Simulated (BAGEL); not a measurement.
# CH5BF− (SMILES C[BH2-]F): a chain of runs, part 2 of 2

BAGEL 1.2.2. Earlier steps stand in the parts before.

### Step 4. Energy and gradient at RI-MP2/cc-pVDZ (density fitting with tzvpp-jkfit, cc-pvtz-ri for correlation, property dipole) (run 3)

input.json reads:

```json
{ "bagel" : [

{
  "title" : "molecule",
  "basis" : "cc-pvdz.json",
  "df_basis" : "tzvpp-jkfit",
  "angstrom" : true,
  "geometry" : [
    { "atom" : "C", "xyz" : [   -0.631540,    0.494350,   -0.258780 ] },
    { "atom" : "B", "xyz" : [    0.558430,   -0.523170,    0.253040 ] },
    { "atom" : "F", "xyz" : [    1.822410,    0.196230,    0.281390 ] },
    { "atom" : "H", "xyz" : [   -1.599680,   -0.014200,   -0.285860 ] },
    { "atom" : "H", "xyz" : [   -0.440060,    0.877130,   -1.264440 ] },
    { "atom" : "H", "xyz" : [   -0.740590,    1.361010,    0.397950 ] },
    { "atom" : "H", "xyz" : [    0.338240,   -0.921460,    1.392730 ] },
    { "atom" : "H", "xyz" : [    0.692770,   -1.469900,   -0.516030 ] }
  ]
},
{
  "title" : "force",
  "method" : [
    { "title" : "mp2", "charge" : -1, "ncore" : 3, "aux_basis" : "cc-pvtz-ri" }
  ]
}

]}
```

The basis set cc-pVDZ is read from a file made from the Basis Set Exchange's data (not shown).

On the command line:

```sh
$ BAGEL_NUM_THREADS=1 BAGEL input.json > input.out
```

Standard output:

```text
* using 1 threads per process

  ===============================================================
  ===============================================================

  *** Geometry ***

  { "atom" : "C", "xyz" : [     -1.193438,      0.934186,     -0.489023 ] },
  { "atom" : "B", "xyz" : [      1.055280,     -0.988648,      0.478176 ] },
  { "atom" : "F", "xyz" : [      3.443856,      0.370821,      0.531750 ] },
  { "atom" : "H", "xyz" : [     -3.022957,     -0.026834,     -0.540197 ] },
  { "atom" : "H", "xyz" : [     -0.831593,      1.657535,     -2.389445 ] },
  { "atom" : "H", "xyz" : [     -1.399512,      2.571936,      0.752017 ] },
  { "atom" : "H", "xyz" : [      0.639181,     -1.741307,      2.631878 ] },
  { "atom" : "H", "xyz" : [      1.309146,     -2.777708,     -0.975155 ] },

  Number of auxiliary basis functions:      317

  Since a DF basis is specified, we compute 2- and 3-index integrals:
    o Being stored without compression. Storage requirement is 0.011 GB

  Number of basis functions:       67
  Number of electrons      :       25

    * METHOD: MOLECULE                             0.09

  The gradients will be computed analytically.

  *** RHF ***

  === Nuclear Repulsion ===
    67.8701134482

      * DIIS with orbital gradients will be used.

  === RHF iteration (cc-pvdz.json) ===
      0       -164.72160389          0.02260226           0.02
      1       -164.89595791          0.01038607           0.01
      2       -164.94442443          0.00193477           0.01
      3       -164.94624567          0.00074961           0.01
      4       -164.94647575          0.00009832           0.01
      5       -164.94648134          0.00002532           0.01
      6       -164.94648174          0.00000920           0.01
      7       -164.94648179          0.00000107           0.01
      8       -164.94648179          0.00000036           0.01
      9       -164.94648179          0.00000012           0.01
     10       -164.94648179          0.00000003           0.01
     11       -164.94648179          0.00000000           0.02
    * SCF iteration converged.

    * Permanent dipole moment:
           (    0.380040,    -0.732044,     0.280805) a.u.

  === DF-MP2 calculation ===

    * freezing 3 orbitals
  Number of auxiliary basis functions:      393

  Since a DF basis is specified, we compute 2- and 3-index integrals:
    o Being stored without compression. Storage requirement is 0.014 GB

  Number of basis functions:       67
  Number of electrons      :       25

      MP2 correlation energy:   -0.4509260124

    * Permanent dipole moment: MP2 unrelaxed
           (    0.359874,    -0.742187,     0.279967) a.u.

  === Z-vector iteration ===

      0     0.00050373588175           0.01
      1     0.00007152920649           0.01
      2     0.00002004702318           0.01
      3     0.00000433715487           0.01
      4     0.00000111683760           0.01
      5     0.00000024728724           0.01
      6     0.00000005744096           0.01
      7     0.00000001097907           0.01
      8     0.00000000205548           0.01

    * Permanent dipole moment: MP2 relaxed
           (    0.283582,    -0.774795,     0.275162) a.u.

  * Nuclear energy gradient

    o Atom   0
        x         -0.0072243131
        y          0.0111023987
        z         -0.0043626240
    o Atom   1
        x         -0.0034195796
        y         -0.0105309172
        z          0.0022317730
    o Atom   2
        x         -0.0113750079
        y         -0.0088277834
        z          0.0004792191
    o Atom   3
        x          0.0107193417
        y          0.0042356744
        z          0.0007205857
    o Atom   4
        x         -0.0019381036
        y         -0.0039562309
        z          0.0106865858
    o Atom   5
        x          0.0012682703
        y         -0.0091113525
        z         -0.0070882289
    o Atom   6
        x          0.0076925212
        y          0.0058850247
        z         -0.0106623456
    o Atom   7
        x          0.0042768709
        y          0.0112031861
        z          0.0079950349

    * METHOD: FORCE                                1.79

  ===============================================================
```

Wall time 2.1 s (1 thread of Intel Xeon Platinum 8488C (Sapphire Rapids), shared host); peak memory 0.12 GiB.

### Step 5. Energy and gradient at RI-MP2/cc-pVDZ (density fitting with tzvpp-jkfit, cc-pvqz-ri for correlation, property dipole) (run 4)

input.json: that of step 4 with these lines changed.

```diff
@@ -21,3 +21,3 @@
   "method" : [
-    { "title" : "mp2", "charge" : -1, "ncore" : 3, "aux_basis" : "cc-pvtz-ri" }
+    { "title" : "mp2", "charge" : -1, "ncore" : 3, "aux_basis" : "cc-pvqz-ri" }
   ]
```

The basis set cc-pVDZ is read from a file made from the Basis Set Exchange's data (not shown).

On the command line:

```sh
$ BAGEL_NUM_THREADS=1 BAGEL input.json > input.out
```

Standard output:

```text
* using 1 threads per process

  ===============================================================
  ===============================================================

  *** Geometry ***

  { "atom" : "C", "xyz" : [     -1.193438,      0.934186,     -0.489023 ] },
  { "atom" : "B", "xyz" : [      1.055280,     -0.988648,      0.478176 ] },
  { "atom" : "F", "xyz" : [      3.443856,      0.370821,      0.531750 ] },
  { "atom" : "H", "xyz" : [     -3.022957,     -0.026834,     -0.540197 ] },
  { "atom" : "H", "xyz" : [     -0.831593,      1.657535,     -2.389445 ] },
  { "atom" : "H", "xyz" : [     -1.399512,      2.571936,      0.752017 ] },
  { "atom" : "H", "xyz" : [      0.639181,     -1.741307,      2.631878 ] },
  { "atom" : "H", "xyz" : [      1.309146,     -2.777708,     -0.975155 ] },

  Number of auxiliary basis functions:      317

  Since a DF basis is specified, we compute 2- and 3-index integrals:
    o Being stored without compression. Storage requirement is 0.011 GB

  Number of basis functions:       67
  Number of electrons      :       25

    * METHOD: MOLECULE                             0.09

  The gradients will be computed analytically.

  *** RHF ***

  === Nuclear Repulsion ===
    67.8701134482

      * DIIS with orbital gradients will be used.

  === RHF iteration (cc-pvdz.json) ===
      0       -164.72160389          0.02260226           0.02
      1       -164.89595791          0.01038607           0.01
      2       -164.94442443          0.00193477           0.01
      3       -164.94624567          0.00074961           0.01
      4       -164.94647575          0.00009832           0.01
      5       -164.94648134          0.00002532           0.01
      6       -164.94648174          0.00000920           0.01
      7       -164.94648179          0.00000107           0.01
      8       -164.94648179          0.00000036           0.01
      9       -164.94648179          0.00000012           0.01
     10       -164.94648179          0.00000003           0.01
     11       -164.94648179          0.00000000           0.02
    * SCF iteration converged.

    * Permanent dipole moment:
           (    0.380040,    -0.732044,     0.280805) a.u.

  === DF-MP2 calculation ===

    * freezing 3 orbitals
  Number of auxiliary basis functions:      671

  Since a DF basis is specified, we compute 2- and 3-index integrals:
    o Being stored without compression. Storage requirement is 0.024 GB

  Number of basis functions:       67
  Number of electrons      :       25

      MP2 correlation energy:   -0.4509412817

    * Permanent dipole moment: MP2 unrelaxed
           (    0.359875,    -0.742189,     0.279968) a.u.

  === Z-vector iteration ===

      0     0.00050369643159           0.01
      1     0.00007151406990           0.01
      2     0.00002004327853           0.01
      3     0.00000433699432           0.01
      4     0.00000111678831           0.01
      5     0.00000024731341           0.01
      6     0.00000005744908           0.01
      7     0.00000001097927           0.01
      8     0.00000000205540           0.01

    * Permanent dipole moment: MP2 relaxed
           (    0.283586,    -0.774836,     0.275175) a.u.

  * Nuclear energy gradient

    o Atom   0
        x         -0.0072262179
        y          0.0111043212
        z         -0.0043635364
    o Atom   1
        x         -0.0034192640
        y         -0.0105357462
        z          0.0022332274
    o Atom   2
        x         -0.0113754894
        y         -0.0088278860
        z          0.0004791533
    o Atom   3
        x          0.0107205261
        y          0.0042356353
        z          0.0007208089
    o Atom   4
        x         -0.0019377117
        y         -0.0039572061
        z          0.0106879091
    o Atom   5
        x          0.0012689772
        y         -0.0091128444
        z         -0.0070886313
    o Atom   6
        x          0.0076925926
        y          0.0058875092
        z         -0.0106641110
    o Atom   7
        x          0.0042765872
        y          0.0112062170
        z          0.0079951800

    * METHOD: FORCE                                2.60

  ===============================================================
```

Run time: 3 s. Hardware: 1 thread of Intel Xeon Platinum 8488C (Sapphire Rapids), shared host; peak memory 0.16 GiB.

### Step 6. All runs side by side

```csv
run,level,fitting correlation,energy (Eh),correlation energy (mEh),largest force (eV/Å),wall time
1,"RI-MP2/cc-pVDZ (density fitting with tzvpp-jkfit, svp-jkfit for correlation, property dipole)",svp-jkfit,-165.397154,-450.7,0.742,2.1 s
2,"RI-MP2/cc-pVDZ (density fitting with tzvpp-jkfit, cc-pvdz-ri for correlation, property dipole)",cc-pvdz-ri,-165.397389,-450.9,0.740,1.8 s
3,"RI-MP2/cc-pVDZ (density fitting with tzvpp-jkfit, cc-pvtz-ri for correlation, property dipole)",cc-pvtz-ri,-165.397408,-450.9,0.741,2.1 s
4,"RI-MP2/cc-pVDZ (density fitting with tzvpp-jkfit, cc-pvqz-ri for correlation, property dipole)",cc-pvqz-ri,-165.397423,-450.9,0.741,3 s
```

Convergence of the total energy of singlet CH5BF− with the fitting correlation, against the last point:

```csv
fitting correlation,from the last (mEh),wall time
svp-jkfit,+0.269,2.1 s
cc-pvdz-ri,+0.034,1.8 s
cc-pvtz-ri,+0.015,2.1 s
cc-pvqz-ri,+0.000,3 s
```

Convergence of the correlation energy (3 core orbitals frozen) of singlet CH5BF− with the fitting correlation, against the last point:

```csv
fitting correlation,from the last (mEh),wall time
svp-jkfit,+0.269,2.1 s
cc-pvdz-ri,+0.034,1.8 s
cc-pvtz-ri,+0.015,2.1 s
cc-pvqz-ri,+0.000,3 s
```

### Step 7. What came out

The summary covers parts 1 to 2.

```
                                                          quantity          value
                               run 4, RI-MP2/cc-pVDZ: total energy  -165.39742 Eh
run 4, RI-MP2/cc-pVDZ: correlation energy (3 core orbitals frozen)     -450.9 mEh
                   run 4, RI-MP2/cc-pVDZ: largest force on an atom     0.741 eV/Å
```

**Reading.** For the total energy of singlet CH5BF− to stay within 0.1 mEh of the last point, cc-pvdz-ri is the first point of the series from which all later ones do (1.8 s against 3 s). For the correlation energy (3 core orbitals frozen) of singlet CH5BF− to stay within 0.1 mEh of the last point, cc-pvdz-ri is the first point of the series from which all later ones do (1.8 s against 3 s). Over the runs the total energy spans 0.007 eV. All runs together took 9 s, the longest 3 s.
